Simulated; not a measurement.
# H4PSi: ladder of basis sets, by script

How does the energy of H4PSi converge with the basis? Wanted for H4PSi: a ladder of basis sets. SMILES: [SiH2]P.

All numbers are computed with the Python package of the program. The levels of theory stand in the script.

**1. Starting point**

Bond lengths: Si1–P2 2.208 Å, Si1–H3 1.470 Å, Si1–H4 1.470 Å, P2–H5 1.453 Å, P2–H6 1.453 Å. Angles: Si1–P2–H5 93.7°, Si1–P2–H6 93.7°, H5–P2–H6 94.4°, P2–Si1–H3 109.4°, P2–Si1–H4 109.4°, H3–Si1–H4 109.4°.

No structure file is read: the coordinates are typed or built in the script.

**2. The code**

h4psi.py reads:

```python
"""Basis-set convergence for H4PSi."""

import dft as az

LEVEL = "CCSD(T)"

geometry_ang = [
    ("Si", (-1.0091, -0.1416, 0.38)),
    ("P", (1.1517, 0.2463, 0.6131)),
    ("H", (-1.7347, 1.137, 0.3492)),
    ("H", (-1.2421, -0.8671, -0.8776)),
    ("H", (1.529, -1.1162, 0.2791)),
    ("H", (1.3053, 0.7415, -0.7439)),
]
system = az.Crystal.molecule()
for symbol, xyz in geometry_ang:
    system = system.atom(symbol, xyz)

job = system.calculation()
job = job.correlation(LEVEL)
job = job.spin("collinear", total=1)

energies = {}
for basis in ["cc-pVDZ", "cc-pVTZ"]:
    rep = job.basis(gaussian=basis).run().report
    size = rep["n_frozen"] + rep["n_occupied"][0] + rep["n_virtual"][0]
    energies[basis] = (rep["reference_energy_ev"] / 27.211386246, rep["free_energy_ev"] / 27.211386246)
    print(f"{basis:14s} {size:4d} orbitals  reference {energies[basis][0]:14.6f} Ha  total {energies[basis][1]:14.6f} Ha")

# two-point extrapolation: the basis-set error of the correlation energy falls as X^-3
small, large = (energies[b][1] - energies[b][0] for b in ("cc-pVDZ", "cc-pVTZ"))
limit = (3 ** 3 * large - 2 ** 3 * small) / (3 ** 3 - 2 ** 3)
print(f"correlation energy: {small:.6f} and {large:.6f} Ha, extrapolated {limit:.6f} Ha")
print(f"share caught by the larger set: {100 * large / limit:.1f} %")
```

**3. The input behind the calls**

The package turns the script's settings into the engine's input (first run):

```yaml
crystal:
  periodic: [false, false, false]
  atoms:
    - { symbol: Si, position_ang: [-1.0091, -0.1416, 0.38] }
    - { symbol: P, position_ang: [1.1517, 0.2463, 0.6131] }
    - { symbol: H, position_ang: [-1.7347, 1.137, 0.3492] }
    - { symbol: H, position_ang: [-1.2421, -0.8671, -0.8776] }
    - { symbol: H, position_ang: [1.529, -1.1162, 0.2791] }
    - { symbol: H, position_ang: [1.3053, 0.7415, -0.7439] }
basis:
  gaussian:
    orbitals: cc-pVDZ
magnetization:
  spin_polarized: true
  initial_magnetization: 1.0
correlation:
  method: ccsd_t
```

**4. The run**

The run is started by

```
> python h4psi.py
```

Output:

```text
cc-pVDZ          56 orbitals  reference    -631.952893 Ha  total    -632.214641 Ha
cc-pVTZ         124 orbitals  reference    -631.982697 Ha  total    -632.303932 Ha
correlation energy: -0.261748 and -0.321235 Ha, extrapolated -0.346282 Ha
share caught by the larger set: 92.8 %
```

Wall time 31 s (1 thread of Arm Neoverse V2, shared host); peak memory 1.1 GiB.

**5. Inputs of later runs**

The engine's inputs for the other runs:

Run 2, against run 1:

```diff
@@ -12 +12 @@
-    orbitals: cc-pVDZ
+    orbitals: cc-pVTZ
```

**6. The runs side by side**

From the records of these 2 runs:

| run | basis | energy (eV) | <S²> | iterations in all | CPU time (s) |
| --- | --- | --- | --- | --- | --- |
| 1 | cc-pVDZ | -17203.4368 | 0.76 | 66 | 2.1 |
| 2 | cc-pVTZ | -17205.8665 | 0.76 | 64 | 28 |

Correlation energies (total less mean field):

| basis | correlation (eV) | share of the last | miss against the last (eV) | CPU time (s) |
| --- | --- | --- | --- | --- |
| cc-pVDZ | -7.123 | 81.5 % | +1.619 | 2.1 |
| cc-pVTZ | -8.741 | 100.0 % | +0.000 | 28 |

**7. What came out**

| quantity | value |
| --- | --- |
| extrapolated correlation energy | -0.346282 Ha |
| runs compared | 2 |
| correlation energy, last run | -8.741 eV |

In words: Against cc-pVDZ: cc-pVTZ -89.3 mHa. The last step alone is -89.29 mHa. From the first set to the last the time grows from 2.1 to 28.2 s. Notes:
- The drop along the ladder measures the basis error, and is no property of the molecule.
- The geometry is a force-field or estimated start, not a minimum of this method, and the last set is no limit. Much of the fall in a total is atomic energy, which cancels in bond and reaction energies.
- The species is open-shell (spin multiplicity 2).
- Inner cores stay frozen, so this is valence correlation.
- For Al to Cl the sets with a tight d function, cc-pV(X+d)Z, are usual.
- An extrapolation from small basis sets is rough.
